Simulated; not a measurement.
# MRCISD+Q(relaxed)(2,2)/MIDI (density fitting with def2-universal-jkfit, cc-pVDZ-rifit for correlation, accuracy low, ground state, 4 states averaged) run of C2H2S (ethynethiol)

What is the energy change on altering one bond length of C2H2S (ethynethiol) at MRCISD+Q(relaxed)(2,2)/MIDI (density fitting with def2-universal-jkfit, cc-pVDZ-rifit for correlation, accuracy low, ground state, 4 states averaged)? 

The results are computed with an electronic-structure code.

13 further runs of the same task are left out: 3 for a known fault of the program, 3 that didn't finish, 7 set aside as unsound or not needed.

### Step 1. The structure to begin with

The species is C2H2S (5 atoms), meant as a singlet with charge 0. SMILES: `C#CS`. The coordinates come from a PBE0-D4/def2-TZVP relaxation.

Bond lengths: C1–C2 1.204 Å, C2–S3 1.679 Å, C1–H4 1.064 Å, S3–H5 1.346 Å. Angles: C1–C2–S3 175.2°, C2–C1–H4 179.3°, C2–S3–H5 96.7°.

### Step 2. A single-point energy at MRCISD+Q(relaxed)(2,2)/MIDI (density fitting with def2-universal-jkfit, cc-pVDZ-rifit for correlation, accuracy low, ground state, 4 states averaged)

input.yaml

```yaml
crystal:
  periodic: [false, false, false]
  atoms:
    - {symbol: C, position_ang: [-1.196800, -0.342000, 0.001900]}
    - {symbol: C, position_ang: [0.000700, -0.223700, 0.026100]}
    - {symbol: S, position_ang: [1.678900, -0.197600, 0.083400]}
    - {symbol: H, position_ang: [-2.256800, -0.433400, -0.021800]}
    - {symbol: H, position_ang: [1.823900, 1.123100, -0.131000]}
basis:
  gaussian:
    orbitals: MIDI.json
    fitting: {mean_field: def2-universal-jkfit, correlation: cc-pVDZ-rifit.json}
correlation:
  method: fic_mrcisd_q_relaxed
  active_space: {window: {electrons: 2, orbitals: 2}, states: [{multiplicity: 1, weights: [1, 1, 1]}, {multiplicity: 3, weights: [1]}], root: 0}
  electrons: outside_noble_gas
accuracy: low
```

The basis set MIDI is read from a file made from the Basis Set Exchange's data (not shown).

Command:

```sh
dft run input.yaml --threads 1 --pin off --max-ram 2610MiB --events-out events.jsonl --progress --plain --runs-dir runs
```

Output:

```text
Warning: RAYON_NUM_THREADS=1 ignored (pool sized by the plan → 1); use --threads N
[... 119 lines left out ...]
Total energy: -12847.79000205 eV, -472.1475740304 hartree
```

Run time: 2.1 s. Hardware: 1 thread of Arm Neoverse V1, shared host.

The roots found:

| excited state | energy (eV) | label |
| --- | --- | --- |
| 1 | 6.678 | A |
| 2 | 13.125 | A |
| 3 | 6.041 | A |

### Step 3. The distorted shape

input.yaml

```yaml
crystal:
  periodic: [false, false, false]
  atoms:
    - {symbol: C, position_ang: [-1.302778, -0.351138, -0.000469]}
    - {symbol: C, position_ang: [-0.105278, -0.232838, 0.023731]}
    - {symbol: S, position_ang: [1.572922, -0.206738, 0.081031]}
    - {symbol: H, position_ang: [-2.256800, -0.433400, -0.021800]}
    - {symbol: H, position_ang: [1.717922, 1.113962, -0.133369]}
basis:
  gaussian:
    orbitals: MIDI.json
    fitting: {mean_field: def2-universal-jkfit, correlation: cc-pVDZ-rifit.json}
correlation:
  method: fic_mrcisd_q_relaxed
  active_space: {window: {electrons: 2, orbitals: 2}, states: [{multiplicity: 1, weights: [1, 1, 1]}, {multiplicity: 3, weights: [1]}], root: 0}
  electrons: outside_noble_gas
accuracy: low
```

The basis set MIDI is read from a file made from the Basis Set Exchange's data (not shown).

Command:

```sh
dft run input.yaml --threads 1 --pin off --max-ram 2610MiB --events-out events.jsonl --progress --plain --runs-dir runs
```

Output:

```text
Warning: RAYON_NUM_THREADS=1 ignored (pool sized by the plan → 1); use --threads N
[... 109 lines left out ...]
Total energy: -12847.45252216 eV, -472.1351718732 hartree
```

Run time: 2 s. Hardware: 1 thread of Arm Neoverse V1, shared host.

The roots found:

| excited state | energy (eV) | label |
| --- | --- | --- |
| 1 | 6.659 | A |
| 2 | 13.092 | A |
| 3 | 6.033 | A |

### Step 4. Outcome

At MRCISD+Q(relaxed)(2,2)/MIDI (density fitting with def2-universal-jkfit, cc-pVDZ-rifit for correlation, accuracy low, ground state, 4 states averaged):

```
                                                          quantity          value
                      first shape: energy of the lowest of 4 roots  -472.14757 Eh
    first shape: lowest excitation energy within this active space        6.04 eV
                  distorted shape: energy of the lowest of 4 roots  -472.13517 Eh
distorted shape: lowest excitation energy within this active space        6.03 eV
 energy change with the C1–H4 bond shortened from 1.064 to 0.958 Å       0.337 eV
```

With the C1–H4 bond shortened from 1.064 to 0.958 Å the energy rises by 0.34 eV (7.8 kcal/mol). The first shape isn't relaxed at this level, so the change isn't measured from a minimum. The basis has no diffuse functions, so Rydberg states are missing or pushed up, and the true lowest state may lie lower. The accuracy setting (first shape) is loose, so the last digits carry no meaning. The accuracy setting (distorted shape) is loose, so the last digits carry no meaning.
